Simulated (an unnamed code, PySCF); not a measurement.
Cohesive energy (eV/atom) of 25 elemental solids other than molecular ones, computed with HSE06 in the unnamed code (plane waves, PAW) and with PBE0 (unnamed code, PySCF; the runs differ in potentials, basis or settings). The set holds measured phases with no doubt noted on the run or the magnetic state but for the caveats below. 24 more of the class have both values but aren't in it, for one of these reasons: built or high-temperature cells, doubts on the run or the magnetic state, unlike cells, values of zero, layered or molecular crystals. Solids without a value at one level (not run, failed, or a magnetic order lost), or held back for tests, aren't counted.

All rows, in order of the shift (worked out from unrounded values):

```
solid                       HSE06  PBE0  shift (eV/atom)
--------------------------  -----  ----  ---------------
diamond-structure Si         4.58  4.51            -0.07
fcc Pb                       2.79  2.74            -0.05
bcc Ba                       1.77  1.73            -0.04
body-centred tetragonal In   2.32  2.28            -0.04
hcp Tl                       1.97  1.94            -0.04
bcc Cs                       0.69  0.66            -0.03
fcc Al                       3.42  3.40            -0.03
fcc Sr                       1.57  1.54            -0.03
α-phase Ga                   2.64  2.62            -0.02
fcc Ca                       1.81  1.79            -0.02
bcc Rb                       0.75  0.72            -0.02
bcc K                        0.84  0.82            -0.02
hcp Lu                       4.00  3.98            -0.02
bcc Li                       1.55  1.54            -0.02
bcc Na                       1.04  1.03            -0.02
hcp Mg                       1.52  1.51            -0.01
fcc Au                       2.92  2.91            -0.01
hcp Zn                       1.18  1.17            -0.01
diamond                      7.64  7.63            -0.01
grey tin (α-Sn)              3.16  3.15            -0.01
diamond-structure Ge         3.72  3.72            -0.01
hcp Cd                       0.87  0.87            -0.01
fcc Ag                       2.38  2.38             0.00
fcc Cu                       3.08  3.08             0.00
hcp Be                       3.70  3.70             0.00
```

The shift from HSE06 to PBE0 has a median of -0.02 eV/atom, and eight in ten lie between -0.04 eV/atom and -0.01 eV/atom; PBE0 is the larger in 1 of 25. As the PBE0 values come from two codes with different potentials, basis or settings, shifts this small can partly come from those differences. Silicon's -0.07 eV/atom stands apart from the -0.01 eV/atom of diamond, Ge and grey tin, and shouldn't be read as an effect of the functional alone.

The unnamed code's runs of these crystals have no spin polarisation.

Spin–orbit coupling is left out, also for the solids with elements from indium on (body-centred tetragonal In, bcc Ba, grey tin (α-Sn), hcp Tl, bcc Cs, fcc Pb, hcp Lu, fcc Au); its size isn't shown.

Free atoms are spin-polarised, in the lowest state found; at levels without +SOC their spin–orbit coupling is left out. The solid named is at each level's own relaxed cell; a reference phase can be a single point on another level's cell. The unnamed code's density-functional and Hartree–Fock values are scalar-relativistic unless marked +SOC, with PAW data made under PBE.
